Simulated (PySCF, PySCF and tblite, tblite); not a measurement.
# C₆H₁₀: telling isomers apart by computed NMR, part 3 of 4

PySCF and tblite. Atoms count from 0. Earlier steps stand in the parts before.

## 16. Shieldings, isomer C, conformer 3: PBE0/pcSseg-1 in chloroform

Job settings and geometry (Å):

```
{"job": {"xc": "PBE0", "basis": "pcSseg-1", "solvent": "chloroform", "kind": "nmr", "pop": false}, "charge": 0, "multiplicity": 1}
C      2.475732    -0.282548     0.660221
C      1.545357     0.059118    -0.010232
C      0.404593     0.471648    -0.809675
C     -0.275244     1.682438    -0.164042
C     -0.560208    -0.709332    -1.014522
C     -1.132675    -1.259389     0.286408
H      3.296923    -0.579921     1.241308
H      0.780049     0.770963    -1.797717
H     -1.157084     1.965888    -0.735066
H      0.409594     2.527491    -0.139167
H     -0.573086     1.458384     0.856914
H     -1.375389    -0.384360    -1.665837
H     -0.019379    -1.507696    -1.529079
H     -1.784704    -0.534223     0.766722
H     -0.327748    -1.512425     0.973130
H     -1.714329    -2.157092     0.088269
```

Standard output:

```text
coarse grid: 12720 points
cycle   1  E = -234.1817912418  dE =  5.460e-01  |g| = 4.329e-01  |ddm| = 3.491e+00
cycle   2  E = -234.1869294722  dE = -5.138e-03  |g| = 4.170e-01  |ddm| = 8.127e-01
cycle   3  E = -234.2317721825  dE = -4.484e-02  |g| = 3.770e-02  |ddm| = 3.794e-01
cycle   4  E = -234.2320265441  dE = -2.544e-04  |g| = 1.777e-02  |ddm| = 4.754e-02
cycle   5  E = -234.2320863843  dE = -5.984e-05  |g| = 9.117e-03  |ddm| = 1.995e-02
cycle   6  E = -234.2321058112  dE = -1.943e-05  |g| = 2.271e-03  |ddm| = 6.934e-03
cycle   7  E = -234.2321070815  dE = -1.270e-06  |g| = 2.254e-04  |ddm| = 2.081e-03
final grid: 120968 points
cycle   8  E = -234.2707918866  dE = -4.387e-05  |g| = 7.915e-03  |ddm| = 4.211e-02
cycle   9  E = -234.2707871760  dE =  4.711e-06  |g| = 9.043e-03  |ddm| = 1.456e-02
cycle  10  E = -234.2708076946  dE = -2.052e-05  |g| = 1.620e-03  |ddm| = 8.133e-03
cycle  11  E = -234.2708083042  dE = -6.096e-07  |g| = 3.731e-04  |ddm| = 1.296e-03
cycle  12  E = -234.2708083363  dE = -3.211e-08  |g| = 8.774e-05  |ddm| = 3.437e-04
cycle  13  E = -234.2708083382  dE = -1.925e-09  |g| = 1.840e-05  |ddm| = 9.974e-05
cycle  14  E = -234.2708083383  dE = -8.220e-11  |g| = 3.532e-06  |ddm| = 2.265e-05
converged SCF energy = -234.2708083383

GIAO shielding tensors (ppm)
atom      isotropic    diamagn.    paramagn.     s11        s22        s33       span
  0 C      111.299     257.498    -146.199     37.255     45.808    250.832    213.577
  1 C       92.032     265.866    -173.834    -16.159     -4.161    296.416    312.575
  2 C      159.608     243.256     -83.648    149.025    162.671    167.128     18.103
  3 C      166.558     247.115     -80.557    147.119    164.168    188.389     41.270
  4 C      155.729     246.504     -90.775    144.505    151.509    171.174     26.669
  5 C      177.878     247.948     -70.070    170.110    176.592    186.931     16.822
  6 H       29.971      34.447      -4.476     24.484     24.788     40.642     16.158
  7 H       28.806      28.750       0.056     25.254     26.185     34.979      9.726
  8 H       30.839      29.824       1.015     26.264     28.230     38.023     11.758
  9 H       30.278      28.784       1.494     25.924     28.098     36.811     10.887
 10 H       30.306      30.216       0.090     26.454     29.943     34.520      8.066
 11 H       30.218      30.546      -0.328     25.849     28.468     36.338     10.489
 12 H       29.965      30.168      -0.203     25.208     28.525     36.162     10.954
 13 H       30.685      30.481       0.204     25.773     29.870     36.412     10.639
 14 H       30.346      30.612      -0.266     25.179     30.467     35.391     10.212
 15 H       30.718      28.655       2.063     26.079     27.727     38.348     12.269
```

Wall time 13 s (1 thread of Arm Neoverse V2, shared host).

This run: HOMO -7.77 eV, LUMO 1.19 eV; dipole 0.95 D.

## 17. Single-point energy, isomer C, conformer 3: r2SCAN/def2-TZVP in chloroform

Changed since step 16:

```diff
@@ -1,2 +1,2 @@
-{"job": {"xc": "PBE0", "basis": "pcSseg-1", "solvent": "chloroform", "kind": "nmr", "pop": false}, "charge": 0, "multiplicity": 1}
+{"job": {"xc": "r2SCAN", "basis": "def2-TZVP", "solvent": "chloroform", "kind": "sp"}, "charge": 0, "multiplicity": 1}
 C      2.475732    -0.282548     0.660221
```

Standard output:

```text
coarse grid: 55800 points
cycle   1  E = -234.4371004067  dE =  3.444e-01  |g| = 5.743e-01  |ddm| = 3.878e+00
cycle   2  E = -234.4003419860  dE =  3.676e-02  |g| = 6.855e-01  |ddm| = 1.222e+00
cycle   3  E = -234.5237519661  dE = -1.234e-01  |g| = 8.835e-02  |ddm| = 7.250e-01
cycle   4  E = -234.5245495962  dE = -7.976e-04  |g| = 6.775e-02  |ddm| = 1.069e-01
cycle   5  E = -234.5256606547  dE = -1.111e-03  |g| = 1.620e-02  |ddm| = 4.411e-02
cycle   6  E = -234.5257243567  dE = -6.370e-05  |g| = 3.944e-03  |ddm| = 1.597e-02
cycle   7  E = -234.5257283588  dE = -4.002e-06  |g| = 6.903e-04  |ddm| = 5.140e-03
final grid: 120968 points
cycle   8  E = -234.5276936330  dE = -1.025e-06  |g| = 1.193e-03  |ddm| = 1.282e-02
cycle   9  E = -234.5276928781  dE =  7.550e-07  |g| = 2.072e-03  |ddm| = 2.581e-03
cycle  10  E = -234.5276939233  dE = -1.045e-06  |g| = 5.218e-04  |ddm| = 1.573e-03
cycle  11  E = -234.5276939904  dE = -6.713e-08  |g| = 5.806e-05  |ddm| = 3.201e-04
cycle  12  E = -234.5276939913  dE = -8.390e-10  |g| = 1.176e-05  |ddm| = 7.345e-05
converged SCF energy = -234.5276939913
```

Wall time 27 s (1 thread of Arm Neoverse V2, shared host).

Key values: HOMO -6.73 eV, LUMO 0.47 eV; dipole 1.08 D.

## 18. Averages, isomer C: properties at PBE0/pcSseg-1 in chloroform

Job settings and geometry (Å):

```
{"job": {"study": "conf", "smiles": "C#C[C@H](C)CC", "search": {"seed": 8429, "n_embed": 60, "ff_keep": 14, "window": 2.5, "nmax": 6, "temps": [250, 298.15, 350], "t_ref": 298.15, "order": 0.002}, "level": {"nmr": {"xc": "PBE0", "basis": "pcSseg-1", "solvent": "chloroform"}, "sp": {"xc": "r2SCAN", "basis": "def2-TZVP", "solvent": "chloroform"}}, "kind": "conf"}, "charge": 0, "multiplicity": 1}
C      1.792095     1.740885    -0.613450
C      1.164731     0.841626    -0.134439
C      0.406256    -0.267777     0.417323
C      1.176691    -1.574020     0.204339
C     -0.984653    -0.333339    -0.230809
C     -1.825104     0.895904     0.091308
H      2.342810     2.534380    -1.022755
H      0.285496    -0.096516     1.494845
H      0.636361    -2.407078     0.649443
H      2.162261    -1.514018     0.660891
H      1.302152    -1.768726    -0.858811
H     -0.867806    -0.422720    -1.313438
H     -1.496072    -1.230155     0.127434
H     -1.987901     0.978579     1.164348
H     -2.794157     0.834223    -0.398718
H     -1.320759     1.797697    -0.248921
```

Standard output:

```text
conformer  sym    E(xTB)   E(DFT)   G(298.15 K)  weight  dipole/D
    1     C1      0.000    0.000    0.000   0.6228    1.077
    2     C1      0.595    0.612    0.603   0.2252    1.157
    3     C1      0.686    0.691    0.836   0.1520    1.083

mean shielding (ppm) by class
class atoms           250 K   298.15 K      350 K
  0 C  0            111.741     111.77    111.792
  1 C  1             91.086     91.074     91.067
  2 C  2            157.352     157.46    157.546
  3 C  3            163.792    163.975     164.12
  4 C  4            152.789    152.864    152.928
  5 C  5            172.771    172.945    173.087
  6 H  6             29.958     29.959     29.959
  7 H  7             29.344      29.33     29.319
  8 H  8,9,10        30.421     30.424     30.427
  9 H  11            30.242     30.225     30.212
 10 H  12             30.19     30.189     30.188
 11 H  13,14,15      30.549     30.555      30.56
```

The search (ETKDG and KDG, MMFF94s, GFN2-xTB) embedded 60 structures, kept 3 distinct ones after the force field and 3 after xTB; 3 were carried on (window 2.5 kcal/mol at the search's own energies). Energies: r2SCAN/def2-TZVP in chloroform with D3(BJ).

Conformer by conformer (298 K):

| no. | group | mirror pair | ΔE xTB | ΔE DFT | ΔG | weight (%) | μ (D) | C3–C2–C4–C5 (°) | A, B, C (GHz) |
| --- | --- | --- | --- | --- | --- | --- | --- | --- | --- |
| 1 | C1 | no | 0.00 | 0.00 | 0.00 | 62.3 | 1.08 | 174 | 4.09, 3.12, 1.92 |
| 2 | C1 | no | 0.59 | 0.61 | 0.60 | 22.5 | 1.16 | 68 | 6.49, 2.22, 1.77 |
| 3 | C1 | no | 0.69 | 0.69 | 0.84 | 15.2 | 1.08 | -62 | 4.45, 2.90, 2.18 |

Energies in kcal/mol. ΔG holds xTB vibrations and rotation, symmetry numbers and mirror pairs.

Weights (%) by temperature:

| no. | 250 K | 298 K | 350 K |
| --- | --- | --- | --- |
| 1 | 67.0 | 62.3 | 58.6 |
| 2 | 20.2 | 22.5 | 24.3 |
| 3 | 12.9 | 15.2 | 17.1 |

How the weights hang on the way they are made:

| scheme | 1 | 2 | 3 | mean μ (D) |
| --- | --- | --- | --- | --- |
| DFT free energy | 62 | 23 | 15 | 1.10 |
| DFT energy, symmetry counted | 60 | 21 | 19 | 1.09 |
| DFT energy alone | 60 | 21 | 19 | 1.09 |
| xTB energy, symmetry counted | 60 | 22 | 19 | 1.10 |
| xTB free energy | 62 | 23 | 15 | 1.10 |
| lowest conformer only | 100 | 0 | 0 | 1.08 |
| equal weights | 33 | 33 | 33 | 1.11 |

Shifts against references run at the same level (¹H TMS 31.70, ¹³C TMS 187.6 ppm of shielding), by class of atoms, at 298 K:

```
        atoms                           environment  no. 1  no. 2  no. 3  average
           C1                         alkyne carbon   96.3   97.6   95.6     96.5
           C0                terminal alkyne carbon   76.1   74.7   76.3     75.8
           C4                               sp3 CH2   35.2   35.3   31.9     34.7
           C2                    propargylic sp3 CH   30.9   29.3   28.0     30.1
           C3                         methyl carbon   25.1   21.3   21.0     23.6
           C5                         methyl carbon   15.9   14.6    9.7     14.6
           H7      hydrogen on a propargylic sp3 CH   2.28   2.25   2.89     2.37
           H6  hydrogen on a terminal alkyne carbon   1.74   1.73   1.73     1.74
          H12                hydrogen on an sp3 CH2   1.52   1.34   1.73     1.51
          H11                hydrogen on an sp3 CH2   1.32   1.89   1.48     1.47
  H8, H9, H10           hydrogen on a methyl carbon   1.30   1.24   1.22     1.27
H13, H14, H15           hydrogen on a methyl carbon   1.19   1.02   1.12     1.14
```

Effective distances for nuclear Overhauser effects, ⟨r⁻⁶⟩^(−1/6) over all pairs of two classes (Å): H11···H12 1.77; H7···H12 2.57; H7···H8 2.60; H11···H13 2.60; H12···H13 2.60; H7···H11 2.74; H8···H12 2.90; H7···H13 2.93.

## 19. GFN2-xTB relaxation, isomer D, conformer 1

Job settings and geometry (Å):

```
{"job": {"xc": "GFN2-xTB", "basis": "xTB", "kind": "relax"}, "charge": 0, "multiplicity": 1}
C      2.740800     0.002900     0.304600
C      1.617800     0.148500    -0.692000
C      0.365600     0.067500    -0.390700
C     -0.914300     0.005000    -0.112600
C     -1.600500    -1.311600     0.180100
C     -1.794800     1.213900    -0.021600
H      3.376800    -0.831600     0.025400
H      3.346100     0.920300     0.319100
H      2.362300    -0.170700     1.320500
H      1.902100     0.316500    -1.711700
H     -2.023400    -1.314600     1.181600
H     -2.414900    -1.476500    -0.541700
H     -0.912200    -2.153900     0.104800
H     -1.226700     2.131400    -0.234600
H     -2.612600     1.153900    -0.739500
H     -2.219900     1.308000     0.997000
```

Standard output:

```text
step      E/eV     max force
  0    -486.48378    1.267
  1    -486.50175    1.713
  2    -486.51745    0.446
  3    -486.52335    0.275
  4    -486.52942    0.236
  5    -486.53570    0.244
  6    -486.53951    0.206
  7    -486.54302    0.144
  8    -486.54637    0.133
  9    -486.54947    0.132
 10    -486.55213    0.126
 11    -486.55504    0.141
 12    -486.55881    0.178
 13    -486.56339    0.179
 14    -486.56783    0.159
 15    -486.57133    0.147
 16    -486.57381    0.141
 17    -486.57568    0.119
 18    -486.57719    0.084
 19    -486.57838    0.080
 20    -486.57928    0.068
 21    -486.57994    0.056
 22    -486.58041    0.055
 23    -486.58079    0.045
 24    -486.58109    0.043
 25    -486.58132    0.038
 26    -486.58132    0.038
 27    -486.58141    0.037
 28    -486.58159    0.057
 29    -486.58173    0.042
 30    -486.58189    0.054
 31    -486.58217    0.057
 32    -486.58248    0.061
 33    -486.58284    0.046
 34    -486.58318    0.055
 35    -486.58356    0.056
 36    -486.58397    0.061
 37    -486.58438    0.057
 38    -486.58470    0.039
 39    -486.58496    0.040
 40    -486.58516    0.041
 41    -486.58536    0.037
 42    -486.58556    0.038
 43    -486.58574    0.041
 44    -486.58592    0.034
 45    -486.58609    0.035
 46    -486.58623    0.026
 47    -486.58633    0.027
 48    -486.58640    0.028
 49    -486.58647    0.026
 50    -486.58654    0.023
 51    -486.58662    0.021
 52    -486.58669    0.018
 53    -486.58675    0.017
 54    -486.58680    0.016
 55    -486.58685    0.014
 56    -486.58688    0.014
 57    -486.58690    0.016
 58    -486.58693    0.015
 59    -486.58697    0.016
 60    -486.58701    0.019
 61    -486.58706    0.016
 62    -486.58709    0.013
 63    -486.58712    0.013
 64    -486.58714    0.013
 65    -486.58716    0.012
 66    -486.58717    0.009
 67    -486.58718    0.005
 68    -486.58718    0.005
 69    -486.58719    0.005
 70    -486.58719    0.004
 71    -486.58719    0.003
```

The energy fell by 0.103 eV, and the atoms moved 0.15 Å (root mean square).

## 20. Shieldings, isomer D, conformer 1: PBE0/pcSseg-1 in chloroform

Job settings and geometry (Å):

```
{"job": {"xc": "PBE0", "basis": "pcSseg-1", "solvent": "chloroform", "kind": "nmr", "pop": false}, "charge": 0, "multiplicity": 1}
C      2.718485     0.103437     0.311315
C      1.616714     0.040070    -0.705200
C      0.352768    -0.000878    -0.413633
C     -0.909389    -0.036494    -0.102836
C     -1.648491    -1.329785     0.107055
C     -1.728289     1.215173     0.059124
H      3.396913    -0.739757     0.182643
H      3.294576     1.019624     0.180812
H      2.314343     0.081865     1.320199
H      1.936511     0.032140    -1.741520
H     -2.079050    -1.355650     1.107995
H     -2.463730    -1.415338    -0.611419
H     -0.984346    -2.181703    -0.012439
H     -1.123477     2.101035    -0.115818
H     -2.560490     1.211773    -0.644646
H     -2.140645     1.263431     1.066957
```

Standard output:

```text
coarse grid: 12720 points
cycle   1  E = -234.2045228497  dE =  5.904e-01  |g| = 3.860e-01  |ddm| = 3.610e+00
cycle   2  E = -234.2094623447  dE = -4.939e-03  |g| = 3.745e-01  |ddm| = 7.606e-01
cycle   3  E = -234.2472011933  dE = -3.774e-02  |g| = 2.891e-02  |ddm| = 3.819e-01
cycle   4  E = -234.2472484572  dE = -4.726e-05  |g| = 2.538e-02  |ddm| = 3.746e-02
cycle   5  E = -234.2473985370  dE = -1.501e-04  |g| = 3.627e-03  |ddm| = 2.187e-02
cycle   6  E = -234.2474014778  dE = -2.941e-06  |g| = 1.032e-03  |ddm| = 4.005e-03
final grid: 120968 points
cycle   7  E = -234.2845315880  dE = -3.050e-05  |g| = 7.735e-03  |ddm| = 3.885e-02
cycle   8  E = -234.2845304728  dE =  1.115e-06  |g| = 8.139e-03  |ddm| = 1.306e-02
cycle   9  E = -234.2845469337  dE = -1.646e-05  |g| = 7.700e-04  |ddm| = 6.501e-03
cycle  10  E = -234.2845470795  dE = -1.458e-07  |g| = 1.747e-04  |ddm| = 8.331e-04
cycle  11  E = -234.2845470862  dE = -6.702e-09  |g| = 5.234e-05  |ddm| = 1.521e-04
cycle  12  E = -234.2845470869  dE = -6.445e-10  |g| = 8.522e-06  |ddm| = 5.494e-05
converged SCF energy = -234.2845470869

GIAO shielding tensors (ppm)
atom      isotropic    diamagn.    paramagn.     s11        s22        s33       span
  0 C      168.310     249.279     -80.969    159.004    161.253    184.673     25.669
  1 C       97.221     262.254    -165.033     18.154    109.543    163.966    145.812
  2 C      -25.852     260.481    -286.332    -60.487    -36.445     19.377     79.864
  3 C       85.228     262.972    -177.744      3.101     90.302    162.279    159.178
  4 C      163.779     247.004     -83.225    150.229    155.815    185.293     35.064
  5 C      163.670     247.038     -83.368    149.896    155.813    185.300     35.404
  6 H       29.824      28.784       1.040     25.806     27.570     36.098     10.292
  7 H       29.789      28.844       0.945     25.763     27.574     36.031     10.268
  8 H       30.082      31.405      -1.323     26.338     29.535     34.374      8.036
  9 H       26.378      31.998      -5.620     22.977     28.071     28.085      5.108
 10 H       29.902      29.667       0.235     26.303     27.932     35.472      9.169
 11 H       29.881      29.053       0.828     26.185     27.839     35.620      9.436
 12 H       29.838      30.928      -1.090     25.636     28.643     35.236      9.600
 13 H       29.844      30.956      -1.112     25.641     28.658     35.232      9.591
 14 H       29.896      29.081       0.815     26.187     27.884     35.618      9.430
 15 H       29.878      29.684       0.194     26.305     27.880     35.447      9.142
```

It took 12 s on 1 thread of Arm Neoverse V2, shared host.

This run: HOMO -6.84 eV, LUMO 0.82 eV; dipole 0.41 D.

## 21. Single-point energy, isomer D, conformer 1: r2SCAN/def2-TZVP in chloroform

Changed since step 20:

```diff
@@ -1,2 +1,2 @@
-{"job": {"xc": "PBE0", "basis": "pcSseg-1", "solvent": "chloroform", "kind": "nmr", "pop": false}, "charge": 0, "multiplicity": 1}
+{"job": {"xc": "r2SCAN", "basis": "def2-TZVP", "solvent": "chloroform", "kind": "sp"}, "charge": 0, "multiplicity": 1}
 C      2.718485     0.103437     0.311315
```

Standard output:

```text
coarse grid: 55800 points
cycle   1  E = -234.4607341849  dE =  3.797e-01  |g| = 5.323e-01  |ddm| = 3.012e+00
cycle   2  E = -234.4310132860  dE =  2.972e-02  |g| = 6.274e-01  |ddm| = 1.050e+00
cycle   3  E = -234.5392043143  dE = -1.082e-01  |g| = 5.647e-02  |ddm| = 6.242e-01
cycle   4  E = -234.5394156749  dE = -2.114e-04  |g| = 5.053e-02  |ddm| = 7.737e-02
cycle   5  E = -234.5400648805  dE = -6.492e-04  |g| = 6.180e-03  |ddm| = 3.685e-02
cycle   6  E = -234.5400732978  dE = -8.417e-06  |g| = 1.951e-03  |ddm| = 7.194e-03
final grid: 120968 points
cycle   7  E = -234.5421002401  dE =  1.421e-06  |g| = 3.711e-03  |ddm| = 1.383e-02
cycle   8  E = -234.5420872772  dE =  1.296e-05  |g| = 7.811e-03  |ddm| = 8.313e-03
cycle   9  E = -234.5421038711  dE = -1.659e-05  |g| = 6.668e-04  |ddm| = 5.743e-03
cycle  10  E = -234.5421039819  dE = -1.108e-07  |g| = 4.313e-05  |ddm| = 4.930e-04
cycle  11  E = -234.5421039822  dE = -3.478e-10  |g| = 2.191e-05  |ddm| = 7.091e-05
converged SCF energy = -234.5421039822
```

It took 21 s on 1 thread of Arm Neoverse V2, shared host.

This run: HOMO -5.83 eV, LUMO 0.13 eV; dipole 0.40 D.

## 22. Averages, isomer D: properties at PBE0/pcSseg-1 in chloroform

Job settings and geometry (Å):

```
{"job": {"study": "conf", "smiles": "CC=C=C(C)C", "search": {"seed": 8429, "n_embed": 60, "ff_keep": 14, "window": 2.5, "nmax": 6, "temps": [250, 298.15, 350], "t_ref": 298.15, "order": 0.002}, "level": {"nmr": {"xc": "PBE0", "basis": "pcSseg-1", "solvent": "chloroform"}, "sp": {"xc": "r2SCAN", "basis": "def2-TZVP", "solvent": "chloroform"}}, "kind": "conf"}, "charge": 0, "multiplicity": 1}
C      2.718485     0.103437     0.311315
C      1.616714     0.040070    -0.705200
C      0.352768    -0.000878    -0.413633
C     -0.909389    -0.036494    -0.102836
C     -1.648491    -1.329785     0.107055
C     -1.728289     1.215173     0.059124
H      3.396913    -0.739757     0.182643
H      3.294576     1.019624     0.180812
H      2.314343     0.081865     1.320199
H      1.936511     0.032140    -1.741520
H     -2.079050    -1.355650     1.107995
H     -2.463730    -1.415338    -0.611419
H     -0.984346    -2.181703    -0.012439
H     -1.123477     2.101035    -0.115818
H     -2.560490     1.211773    -0.644646
H     -2.140645     1.263431     1.066957
```

Standard output:

```text
conformer  sym    E(xTB)   E(DFT)   G(298.15 K)  weight  dipole/D
    1     Cs      0.000    0.000    0.000   1.0000    0.404

mean shielding (ppm) by class
class atoms           250 K   298.15 K      350 K
  0 C  0             168.31     168.31     168.31
  1 C  1             97.221     97.221     97.221
  2 C  2            -25.852    -25.852    -25.852
  3 C  3             85.228     85.228     85.228
  4 C  4,5          163.724    163.724    163.724
  5 H  6,7,8         29.898     29.898     29.898
  6 H  9             26.378     26.378     26.378
  7 H  10,11,12      29.873     29.873     29.873
```

The search (ETKDG and KDG, MMFF94s, GFN2-xTB) embedded 60 structures, kept 2 distinct ones after the force field and 1 after xTB; 1 was carried on (window 2.5 kcal/mol at the search's own energies). Energies: r2SCAN/def2-TZVP in chloroform with D3(BJ).

The conformers at 298 K:

```
no.  group  mirror pair  ΔE xTB  ΔE DFT    ΔG  weight (%)  μ (D)     A, B, C (GHz)
  1     Cs           no    0.00    0.00  0.00       100.0   0.40  6.91, 1.86, 1.62
```

Energies in kcal/mol. ΔG holds xTB vibrations and rotation, symmetry numbers and mirror pairs.

Shifts against references run at the same level (¹H TMS 31.70, ¹³C TMS 187.6 ppm of shielding), by class of atoms, at 298 K:

```
                   atoms                                              environment  average
                      C2                              central carbon of an allene    213.4
                      C3                terminal carbon of a cumulated C=C=C unit    102.4
                      C1                terminal carbon of a cumulated C=C=C unit     90.4
                  C4, C5                                    allylic methyl carbon     23.9
                      C0                                    allylic methyl carbon     19.3
                      H9  hydrogen on a terminal carbon of a cumulated C=C=C unit     5.32
H10, H11, H12 and 3 more                     hydrogen on an allylic methyl carbon     1.82
              H6, H7, H8                     hydrogen on an allylic methyl carbon     1.80
```

Effective distances for nuclear Overhauser effects, ⟨r⁻⁶⟩^(−1/6) over all pairs of two classes (Å): H6···H9 2.66.

[end of part 3 of 4]
